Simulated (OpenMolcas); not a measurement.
**SiH2F2 (SMILES F[SiH2]F): levels of theory compared**

Wanted: a comparison of 3 runs (r2SCANh/ANO-S-MB, r2SCANh/ANO-S-VDZ, r2SCANh/ANO-S-VDZP) of SiH2F2. 

Program for the calculation: OpenMolcas 26.06.

### Step 1. Starting point

SiH2F2: 5 atoms, total charge 0, spin state singlet. As SMILES, `F[SiH2]F`. Geometry: relaxed at GFN2-xTB.

Bond lengths: F1–Si2 1.594 Å, Si2–F3 1.594 Å, Si2–H4 1.443 Å, Si2–H5 1.443 Å. Angles: F1–Si2–F3 102.9°, F1–Si2–H4 107.9°, F1–Si2–H5 108.0°, F3–Si2–H4 108.0°, F3–Si2–H5 107.9°, H4–Si2–H5 120.7°.

### Step 2. Energy and forces at r2SCANh/ANO-S-MB (run 1)

File job.inp:

```
&GATEWAY
 COORD
 5
 angstrom
 F       -1.046560       0.523250       0.981220
 Si      -0.010700      -0.001170      -0.111060
 F        1.215730      -0.505410       0.773130
 H       -0.593670      -1.150140      -0.760570
 H        0.435200       1.133470      -0.882720
 BASIS=ANO-S-MB
 GROUP=NoSym

&SEWARD

&SCF
 KSDFT=HYB_MGGA_XC_R2SCANH
 PRORBITALS=0

&ALASKA
```

Started as:

```sh
$ export MOLCAS_MEM=1860
$ pymolcas job.inp > job.log
```

The log of the run:

```text
--- Start Module: gateway ---
[...]
--- Stop Module: gateway /rc=_RC_ALL_IS_WELL_ ---
[...]
      Basis functions           21
[...]
--- Start Module: scf ---
[...]
       Convergence after   9 Iterations
[...]
::    Total KS-DFT energy                            -490.1363046711
[...]
      Total spin, S                                     0.0000000000
[...]
      Total electronic charge=   34.000000
      Total            charge=   -0.000000
[...]
      Dipole Moment (debye):
      Origin of the operator (angstrom)=    0.0405    0.0043    0.4202
                   X= -1.8988E-01               Y= -2.0563E-02               Z= -1.9704E+00           Total=  1.9797E+00
      Quadrupole Moment (debye*angstrom):
[...]
--- Stop Module: scf /rc=_RC_ALL_IS_WELL_ ---
[...]
--- Start Module: alaska ---
[...]
 *              Molecular gradients               *
 **************************************************
  Irreducible representation: a
 ------------------------------------------------------------------------------------------
                              X                       Y                       Z
 ------------------------------------------------------------------------------------------
  F1                7.52483078740198E-02   -3.76320978669504E-02   -7.02274923606616E-02
  SI2               5.06170309632514E-03    4.52926959025698E-04    5.06841651950953E-02
  F3               -8.75418721329577E-02    3.64470687476919E-02   -5.54224086431470E-02
  H4                2.35561985435764E-02    4.47010580347653E-02    3.51023411201665E-02
  H5               -1.63243373809500E-02   -4.39689558745213E-02    3.98633946885736E-02
 ------------------------------------------------------------------------------------------
--- Stop Module: alaska /rc=_RC_ALL_IS_WELL_ ---
[...]
```

Run time: 4.2 s. Hardware: 1 thread of Arm Neoverse V1, shared host; peak memory 0.37 GiB.

### Step 3. Energy and forces at r2SCANh/ANO-S-VDZ (run 2)

File job.inp:

```
* F2H2Si Kohn-Sham DFT
&GATEWAY
Coord
5
angstrom
F       -1.046560       0.523250       0.981220
Si      -0.010700      -0.001170      -0.111060
F        1.215730      -0.505410       0.773130
H       -0.593670      -1.150140      -0.760570
H        0.435200       1.133470      -0.882720
Basis=ANO-S-VDZ
Group=NoSym
&SEWARD
&SCF
KSDFT=HYB_MGGA_XC_R2SCANH
PrOrbitals=0
&ALASKA
```

Started as:

```sh
$ export MOLCAS_MEM=1860
$ pymolcas job.inp > job.log
```

The log of the run:

```text
--- Start Module: gateway ---
[...]
--- Stop Module: gateway /rc=_RC_ALL_IS_WELL_ ---
[...]
      Basis functions           35
[...]
--- Start Module: scf ---
[...]
       Convergence after  10 Iterations
[...]
::    Total KS-DFT energy                            -490.3020285317
[...]
      Total spin, S                                     0.0000000000
[...]
      Total electronic charge=   34.000000
      Total            charge=   -0.000000
[...]
      Dipole Moment (debye):
      Origin of the operator (angstrom)=    0.0405    0.0043    0.4202
                   X= -3.0262E-01               Y= -3.2542E-02               Z= -3.1423E+00           Total=  3.1570E+00
      Quadrupole Moment (debye*angstrom):
[...]
--- Stop Module: scf /rc=_RC_ALL_IS_WELL_ ---
[...]
--- Start Module: alaska ---
[...]
 *              Molecular gradients               *
 **************************************************
  Irreducible representation: a
 ------------------------------------------------------------------------------------------
                              X                       Y                       Z
 ------------------------------------------------------------------------------------------
  F1                5.64307248955007E-02   -2.82390041894178E-02   -5.29305378432809E-02
  SI2               6.61487250836978E-03    6.09162998795543E-04    6.67986738047315E-02
  F3               -6.57490413475461E-02    2.73688122675093E-02   -4.18614033264060E-02
  H4                8.00588126803037E-03    1.49699742836122E-02    1.31945281773422E-02
  H5               -5.30243732434044E-03   -1.47089453604954E-02    1.47987391876119E-02
 ------------------------------------------------------------------------------------------
--- Stop Module: alaska /rc=_RC_ALL_IS_WELL_ ---
[...]
```

Run time: 5.1 s. Hardware: 1 thread of Arm Neoverse V1, shared host; peak memory 0.37 GiB.

### Step 4. Energy and gradient at r2SCANh/ANO-S-VDZP (run 3)

File job.input:

```
&gateway
 coord
 5
 angstrom
 F       -1.046560       0.523250       0.981220
 Si      -0.010700      -0.001170      -0.111060
 F        1.215730      -0.505410       0.773130
 H       -0.593670      -1.150140      -0.760570
 H        0.435200       1.133470      -0.882720
 basis = ANO-S-VDZP
 group = NoSym

&seward

&scf
 ksdft = HYB_MGGA_XC_R2SCANH
 prorbitals = 0

&alaska
```

Started as:

```sh
$ export MOLCAS_MEM=1860
$ pymolcas job.input > job.log
```

The log of the run:

```text
--- Start Module: gateway ---
[...]
--- Stop Module: gateway /rc=_RC_ALL_IS_WELL_ ---
[...]
      Basis functions           56
[...]
--- Start Module: scf ---
[...]
       Convergence after  10 Iterations
[...]
::    Total KS-DFT energy                            -490.4225468332
[...]
      Total spin, S                                     0.0000000000
[...]
      Total electronic charge=   34.000000
      Total            charge=   -0.000000
[...]
      Dipole Moment (debye):
      Origin of the operator (angstrom)=    0.0405    0.0043    0.4202
                   X= -2.0808E-01               Y= -2.2693E-02               Z= -2.1646E+00           Total=  2.1747E+00
      Quadrupole Moment (debye*angstrom):
[...]
--- Stop Module: scf /rc=_RC_ALL_IS_WELL_ ---
[...]
--- Start Module: alaska ---
[...]
 *              Molecular gradients               *
 **************************************************
  Irreducible representation: a
 ------------------------------------------------------------------------------------------
                              X                       Y                       Z
 ------------------------------------------------------------------------------------------
  F1                1.99203995309247E-02   -9.70489963465848E-03   -1.34938246569920E-02
  SI2               2.05722070445669E-04   -5.00559009298795E-05    7.38012676851696E-04
  F3               -2.23006881911356E-02    9.54812946904582E-03   -9.74474264181602E-03
  H4                5.30174640920444E-03    9.52831708386181E-03    1.07381011258649E-02
  H5               -3.12717981949340E-03   -9.32149101731561E-03    1.17624534960341E-02
 ------------------------------------------------------------------------------------------
--- Stop Module: alaska /rc=_RC_ALL_IS_WELL_ ---
[...]
```

Wall time 11 s (1 thread of Arm Neoverse V1, shared host); peak memory 0.39 GiB.

### Step 5. Overview of the runs

| run | level | energy (Eh) | dipole moment (D) | HOMO energy (eV) | LUMO energy (eV) | wall time |
| --- | --- | --- | --- | --- | --- | --- |
| 1 | r2SCANh/ANO-S-MB | -490.136305 | 1.98 | -10.26 | -0.03 | 4.2 s |
| 2 | r2SCANh/ANO-S-VDZ | -490.302029 | 3.16 | -10.17 | -0.27 | 5.1 s |
| 3 | r2SCANh/ANO-S-VDZP | -490.422547 | 2.17 | -9.82 | -0.43 | 11 s |

### Step 6. Results

```
                       quantity          value
            run 3: total energy  -490.42255 Eh
           run 3: dipole moment         2.17 D
             run 3: HOMO energy       -9.82 eV
             run 3: LUMO energy       -0.43 eV
           run 3: HOMO–LUMO gap        9.39 eV
run 3: largest force on an atom     1.344 eV/Å
```

What this shows: The dipole moment (its size) runs from 1.98 D (r2SCANh/ANO-S-MB) to 3.16 D (r2SCANh/ANO-S-VDZ). The HOMO–LUMO gap runs from 9.39 eV (r2SCANh/ANO-S-VDZP) to 10.23 eV (r2SCANh/ANO-S-MB). In run 1 the basis is minimal, so the values are rough. All runs together took 21 s, the longest 11 s.
